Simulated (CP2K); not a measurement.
# C4H11N (tert-butylamine) at PM6

What is the vertical ionisation energy of C4H11N (tert-butylamine) at PM6? 

The results are computed with CP2K 2026.2.

4 further runs of the same task are left out: 2 that didn't finish, 2 set aside as unsound or not needed.

**1. The structure to begin with**

C4H11N: 16 atoms, total charge 0, spin state singlet. As SMILES, `CC(C)(C)N`. Geometry: relaxed at PBE0-D4/def2-TZVP. This is one conformer, not always the lowest.

Bond lengths: C1–C2 1.523 Å, C2–C3 1.523 Å, C2–C4 1.530 Å, C2–N5 1.464 Å, C1–H6 1.092 Å, C1–H7 1.094 Å, C1–H8 1.092 Å, C3–H9 1.094 Å, C3–H10 1.092 Å, C3–H11 1.092 Å, C4–H12 1.094 Å, C4–H13 1.094 Å, C4–H14 1.094 Å, N5–H15 1.014 Å, N5–H16 1.014 Å. Some angles: C1–C2–C3 110.0°, C1–C2–C4 109.8°, C1–C2–N5 107.4°, C3–C2–C4 109.8°, C3–C2–N5 107.4°, C4–C2–N5 112.4°, C2–C1–H6 110.3°, C2–C1–H7 110.8°, C2–C1–H8 111.0°, C2–C3–H9 110.8°.

**2. A single-point energy at PM6**

Contents of run.inp:

```
&GLOBAL
  PROJECT_NAME run
  RUN_TYPE ENERGY
  PRINT_LEVEL MEDIUM
&END
&FORCE_EVAL
  METHOD QS
  &DFT
    CHARGE 0
    MULTIPLICITY 1
    &QS
      METHOD PM6
      EPS_DEFAULT 1.0E-10
      &SE
        &COULOMB
          CUTOFF [angstrom] 50
          RC_RANGE [angstrom] 0
        &END
        &EXCHANGE
          CUTOFF [angstrom] 50
          RC_RANGE [angstrom] 0
        &END
      &END
    &END
    # no periodic images
    &POISSON
      PERIODIC NONE
      POISSON_SOLVER ANALYTIC
    &END
    &SCF
      SCF_GUESS ATOMIC
      EPS_SCF 1.0E-06
      MAX_SCF 150
      ADDED_MOS 8
      &DIAGONALIZATION
        ALGORITHM STANDARD
      &END
      &MIXING
        METHOD DIRECT_P_MIXING
        ALPHA 0.4
      &END
    &END
    # extra output
    &PRINT
      &MOMENTS
        PERIODIC F
        REFERENCE COM
        MAX_MOMENT 1
      &END
      &MO ON
        ENERGIES T
        OCCUPATION_NUMBERS T
        NDIGITS 6
        &EACH
          QS_SCF 0
        &END
        ADD_LAST NUMERIC
      &END
      &HIRSHFELD OFF
      &END
    &END
  &END
  &SUBSYS
    &CELL
      ABC [angstrom] 12 11.7 11.9
      PERIODIC NONE
    &END
    &COORD
      C     -0.239600     0.658600    -1.338700
      C     -0.060500     0.097800     0.065900
      C      1.355300     0.368900     0.557100
      C     -0.325800    -1.408700     0.058800
      N     -0.977400     0.822100     0.947900
      H     -0.050800     1.733700    -1.344200
      H     -1.260100     0.490800    -1.696400
      H      0.443500     0.177300    -2.042300
      H      1.492100    -0.009500     1.574800
      H      1.554700     1.442100     0.564700
      H      2.092300    -0.121800    -0.082800
      H     -0.212700    -1.824800     1.064200
      H      0.365500    -1.938200    -0.603300
      H     -1.344000    -1.619200    -0.281400
      H     -0.896300     0.471000     1.896000
      H     -1.936300     0.660000     0.659900
    &END
    &TOPOLOGY
      &CENTER_COORDINATES
      &END
    &END
  &END
&END
```

On the command line:

```bash
$ OMP_NUM_THREADS=1 cp2k.psmp run.inp > run.out
```

Log:

```text
CP2K| version string:                                       CP2K version 2026.2
 CP2K| Input file name                                                   run.inp

 GLOBAL| Basis set file name                                           BASIS_SET
 GLOBAL| Potential file name                                           POTENTIAL
 GLOBAL| Coordinate file name                                      __STD_INPUT__
 GLOBAL| Method name                                                        CP2K
 GLOBAL| Project name                                                        run
 GLOBAL| Run type                                                         ENERGY
 GLOBAL| FFT library                                                       FFTW3
 GLOBAL| Diagonalization library                                       ScaLAPACK
 GLOBAL| Global print level                                               MEDIUM
 GLOBAL| Total number of message passing processes                             1
 GLOBAL| Number of threads for this process                                    1
 GLOBAL| CPU model name                                                  UNKNOWN

 CELL| Volume [angstrom^3]:                                          1670.760000
 CELL| Vector a [angstrom]:      12.000     0.000     0.000   |a| =    12.000000
 CELL| Vector b [angstrom]:       0.000    11.700     0.000   |b| =    11.700000
 CELL| Vector c [angstrom]:       0.000     0.000    11.900   |c| =    11.900000
 CELL| Angle (b,c), alpha [degree]:                                    90.000000
 CELL| Angle (a,c), beta  [degree]:                                    90.000000
 CELL| Angle (a,b), gamma [degree]:                                    90.000000
 CELL| Numerically orthorhombic:                                             YES
 CELL| Periodicity                                                          NONE

 GENERATE|  Preliminary Number of Bonds generated:                             0
 GENERATE|  Achieved consistency in connectivity generation.

                                   2008 - 2015

 SEMIEMPIRICAL|                             Coulomb Integral cutoff/taper values
 SEMIEMPIRICAL| Cutoff [a.u.]                                             94.486
 SEMIEMPIRICAL| Taper  [a.u.]                                             94.486
 SEMIEMPIRICAL| Range  [a.u.]                                              0.000

 SEMIEMPIRICAL|                            Exchange Integral cutoff/taper values
 SEMIEMPIRICAL| Cutoff [a.u.]                                             94.486
 SEMIEMPIRICAL| Taper  [a.u.]                                             94.486
 SEMIEMPIRICAL| Range  [a.u.]                                              0.000

 ATOMIC KIND INFORMATION

  1. Atomic kind: C                                     Number of atoms:       4

     Orbital Basis Set                                             Carbon_STO-6G

       Number of orbital shell sets:                                           2
       Number of orbital shells:                                               2
       Number of primitive Cartesian functions:                               12
       Number of Cartesian basis functions:                                    4
       Number of spherical basis functions:                                    4
       Norm type:                                                              2

     AE Potential information for                                         Carbon
       Gaussian exponent of the core charge distribution:               3.373250
       Electronic configuration (s p d ...):                       2   2   0   0

  2. Atomic kind: N                                     Number of atoms:       1

     Orbital Basis Set                                           Nitrogen_STO-6G

       Number of orbital shell sets:                                           2
       Number of orbital shells:                                               2
       Number of primitive Cartesian functions:                               12
       Number of Cartesian basis functions:                                    4
       Number of spherical basis functions:                                    4
       Norm type:                                                              2

     AE Potential information for                                       Nitrogen
       Gaussian exponent of the core charge distribution:               3.555556
       Electronic configuration (s p d ...):                       2   3   0   0

  3. Atomic kind: H                                     Number of atoms:      11

     Orbital Basis Set                                           Hydrogen_STO-6G

       Number of orbital shell sets:                                           1
       Number of orbital shells:                                               1
       Number of primitive Cartesian functions:                                6
       Number of Cartesian basis functions:                                    1
       Number of spherical basis functions:                                    1
       Norm type:                                                              2

     AE Potential information for                                       Hydrogen
       Gaussian exponent of the core charge distribution:              12.500000
       Electronic configuration (s p d ...):                       1   0   0   0

 MOLECULE KIND INFORMATION

 All atoms are their own molecule, skipping detailed information

 TOTAL NUMBERS AND MAXIMUM NUMBERS

  Total number of            - Atomic kinds:                                   3
                             - Atoms:                                         16
                             - Shell sets:                                    21
                             - Shells:                                        21
                             - Primitive Cartesian functions:                126
                             - Cartesian basis functions:                     31
                             - Spherical basis functions:                     31

  Maximum angular momentum of the orbital basis functions:                     1

 MODULE QUICKSTEP: ATOMIC COORDINATES IN ANGSTROM

   Atom Kind Element         X             Y             Z       Z(eff)     Mass
      1    1 C     6      5.682400      6.610850      4.684450   4.0000  12.0107
      2    1 C     6      5.861500      6.050050      6.089050   4.0000  12.0107
      3    1 C     6      7.277300      6.321150      6.580250   4.0000  12.0107
      4    1 C     6      5.596200      4.543550      6.081950   4.0000  12.0107
      5    2 N     7      4.944600      6.774350      6.971050   5.0000  14.0067
      6    3 H     1      5.871200      7.685950      4.678950   1.0000   1.0079
      7    3 H     1      4.661900      6.443050      4.326750   1.0000   1.0079
      8    3 H     1      6.365500      6.129550      3.980850   1.0000   1.0079
      9    3 H     1      7.414100      5.942750      7.597950   1.0000   1.0079
     10    3 H     1      7.476700      7.394350      6.587850   1.0000   1.0079
     11    3 H     1      8.014300      5.830450      5.940350   1.0000   1.0079
     12    3 H     1      5.709300      4.127450      7.087350   1.0000   1.0079
     13    3 H     1      6.287500      4.014050      5.419850   1.0000   1.0079
     14    3 H     1      4.578000      4.333050      5.741750   1.0000   1.0079
     15    3 H     1      5.025700      6.423250      7.919150   1.0000   1.0079
     16    3 H     1      3.985700      6.612250      6.683050   1.0000   1.0079

 SCF PARAMETERS         Density guess:                                    ATOMIC
                        --------------------------------------------------------
                        max_scf:                                             150
                        max_scf_history:                                       0
                        max_diis:                                              4
                        --------------------------------------------------------
                        eps_scf:                                        1.00E-06
                        eps_scf_history:                                0.00E+00
                        eps_diis:                                       1.00E-01
                        eps_eigval:                                     1.00E-05
                        --------------------------------------------------------
                        level_shift [a.u.]:                             0.000000
                        added MOs                                         8    0
                        --------------------------------------------------------
                        Mixing method:                           DIRECT_P_MIXING
                        --------------------------------------------------------
                        No outer SCF

 PW_GRID| Information for grid number                                          1
 PW_GRID| Cutoff [a.u.]                                                      1.0
 PW_GRID| spherical cutoff:                                                   NO
 PW_GRID|   Bounds   1             -6       5                Points:          12
 PW_GRID|   Bounds   2             -4       4                Points:           9
 PW_GRID|   Bounds   3             -6       5                Points:          12
 PW_GRID| Volume element (a.u.^3)   8.700         Volume (a.u.^3)     11274.8475
 PW_GRID| Grid span                                                    FULLSPACE

 POISSON| Solver                                                        ANALYTIC
 POISSON| Periodicity                                                       NONE

 Extrapolation method: initial_guess

 Number of electrons:                                                         32
 Number of occupied orbitals:                                                 16
 Number of molecular orbitals:                                                24

 Number of orbital functions:                                                 31
 Number of independent orbital functions:                                     31

 SCF WAVEFUNCTION OPTIMIZATION

  Step     Update method      Time    Convergence         Total energy    Change
  ------------------------------------------------------------------------------
     1 P_Mix/Diag. 0.40E+00    0.0     0.82750395       -20.3005587096 -2.03E+01
     2 P_Mix/Diag. 0.40E+00    0.0     0.49948068       -23.5058469897 -3.21E+00
     3 P_Mix/Diag. 0.40E+00    0.0     0.30073292       -25.8911455674 -2.39E+00
     4 P_Mix/Diag. 0.40E+00    0.0     0.18089530       -27.4905042856 -1.60E+00
     5 P_Mix/Diag. 0.40E+00    0.0     0.10873938       -28.5113583260 -1.02E+00
     6 P_Mix/Diag. 0.40E+00    0.0     0.06531891       -29.1462413903 -6.35E-01
     7 DIIS/Diag.  0.33E-02    0.0     0.06229114       -29.5353931978 -3.89E-01
     8 DIIS/Diag.  0.57E-03    0.0     0.00175979       -30.1316012130 -5.96E-01
     9 DIIS/Diag.  0.85E-03    0.0     0.00293666       -30.1315942586  6.95E-06
    10 DIIS/Diag.  0.15E-02    0.0     0.00557961       -30.1315491640  4.51E-05
    11 DIIS/Diag.  0.78E-03    0.0     0.00211267       -30.1316015700 -5.24E-05
    12 DIIS/Diag.  0.13E-03    0.0     0.00032616       -30.1316061741 -4.60E-06
    13 DIIS/Diag.  0.77E-04    0.0     0.00034986       -30.1316063920 -2.18E-07
    14 DIIS/Diag.  0.81E-05    0.0     0.00002479       -30.1316064598 -6.79E-08
    15 DIIS/Diag.  0.23E-05    0.0     0.00001430       -30.1316064604 -5.36E-10
    16 DIIS/Diag.  0.37E-06    0.0     0.00000282       -30.1316064605 -1.10E-10
    17 DIIS/Diag.  0.13E-06    0.0     0.00000016       -30.1316064605 -4.63E-12

  *** SCF run converged in    17 steps ***

  Core-core repulsion energy [eV]:                           2806.37966545743302
  Core Hamiltonian energy [eV]:                             -1309.49117419484674
  Two-electron integral energy [eV]:                        -4633.62240174713043
  Electronic energy [eV]:                                   -3626.30237506841240

  Total energy [eV]:                                         -819.92270961097915

  Atomic reference energy [eV]:                               818.86933081696418
  Heat of formation [kcal/mol]:                               -24.29149398910170

 MO| EIGENVALUES AND OCCUPATION NUMBERS
 MO|
 MO|  Index      Eigenvalue [a.u.]        Eigenvalue [eV]             Occupation
 MO|      1              -1.165638             -31.718635               2.000000
 MO|      2              -0.998993             -27.183995               2.000000
 MO|      3              -0.894377             -24.337237               2.000000
 MO|      4              -0.893657             -24.317638               2.000000
 MO|      5              -0.707884             -19.262515               2.000000
 MO|      6              -0.612352             -16.662937               2.000000
 MO|      7              -0.588584             -16.016179               2.000000
 MO|      8              -0.553656             -15.065758               2.000000
 MO|      9              -0.526677             -14.331619               2.000000
 MO|     10              -0.497797             -13.545736               2.000000
 MO|     11              -0.478155             -13.011248               2.000000
 MO|     12              -0.467680             -12.726218               2.000000
 MO|     13              -0.463072             -12.600818               2.000000
 MO|     14              -0.438380             -11.928918               2.000000
 MO|     15              -0.428636             -11.663771               2.000000
 MO|     16              -0.345810              -9.409963               2.000000
 MO|     17               0.137751               3.748387               0.000000
 MO|     18               0.151425               4.120493               0.000000
 MO|     19               0.153254               4.170242               0.000000
 MO|     20               0.168379               4.581818               0.000000
 MO|     21               0.211350               5.751113               0.000000
 MO|     22               0.211386               5.752096               0.000000
 MO|     23               0.218548               5.947005               0.000000
 MO|     24               0.221056               6.015229               0.000000
 MO| Sum:                                                              32.000000
 MO| E(Fermi):           -0.345810 a.u.         -9.409963 eV
 MO| Band gap:            0.483560 a.u.         13.158350 eV

 POPULATION ANALYSIS

  # Atom   Element   Kind        Atomic population                    Net charge
       1      C         1                 4.532814                     -0.532814
       2      C         1                 3.637530                      0.362470
       3      C         1                 4.532820                     -0.532820
       4      C         1                 4.592531                     -0.592531
       5      N         2                 5.564413                     -0.564413
       6      H         3                 0.827942                      0.172058
       7      H         3                 0.847218                      0.152782
       8      H         3                 0.843952                      0.156048
       9      H         3                 0.847214                      0.152786
      10      H         3                 0.827933                      0.172067
      11      H         3                 0.843940                      0.156060
      12      H         3                 0.842318                      0.157682
      13      H         3                 0.831059                      0.168941
      14      H         3                 0.842308                      0.157692
      15      H         3                 0.793010                      0.206990
      16      H         3                 0.792998                      0.207002
 # Total charge                          32.000000                      0.000000

 SE_DIPOLE| Dipole type                                             non-periodic
 SE_DIPOLE| Moment [a.u.]           0.08168812       0.71976036       0.04117387
 SE_DIPOLE| Moment [Debye]          0.20763048       1.82944819       0.10465352
 SE_DIPOLE| Derivative [a.u.]       0.00000000       0.00000000       0.00000000

 ENERGY| Total FORCE_EVAL ( QS ) energy [hartree]            -30.131606460486111

 MEMORY| Estimated peak process memory [MiB]                                 138

 -------------------------------------------------------------------------------
 ----                             MULTIGRID INFO                            ----
 -------------------------------------------------------------------------------
 total grid count     :           930              cutoff [a.u.]            1.00

 -------------------------------------------------------------------------------
 -                                                                             -
 -                                T I M I N G                                  -
 -                                                                             -
 -------------------------------------------------------------------------------
 SUBROUTINE                       CALLS  ASD         SELF TIME        TOTAL TIME
                                MAXIMUM       AVERAGE  MAXIMUM  AVERAGE  MAXIMUM
 CP2K                                 1  1.0    0.003    0.003    0.040    0.040
 qs_energies                          1  2.0    0.000    0.000    0.033    0.033
 scf_env_do_scf                       1  3.0    0.000    0.000    0.031    0.031
 scf_env_do_scf_inner_loop           17  4.0    0.001    0.001    0.031    0.031
 qs_scf_new_mos                      17  5.0    0.000    0.000    0.021    0.021
 calculate_dm_sparse                 17  6.0    0.000    0.000    0.012    0.012
 cp_dbcsr_plus_fm_fm_t               17  7.0    0.000    0.000    0.012    0.012
 dbcsr_multiply_generic              17  8.0    0.001    0.001    0.009    0.009
 qs_ks_update_qs_env                 17  5.0    0.000    0.000    0.008    0.008
 rebuild_ks_matrix                   17  6.0    0.000    0.000    0.007    0.007
 build_se_fock_matrix                17  7.0    0.000    0.000    0.007    0.007
 build_fock_matrix_coulomb           17  8.0    0.002    0.002    0.005    0.005
 make_m2s                            34  9.0    0.000    0.000    0.004    0.004
 dbcsr_complete_redistribute         51  8.3    0.002    0.002    0.003    0.003
 qs_init_subsys                       1  2.0    0.001    0.001    0.003    0.003
 -------------------------------------------------------------------------------

 -------------------------------------------------------------------------------
```

It took 0.28 s on 1 thread of Arm Neoverse V1, shared host.

[end of part 1 of 2]
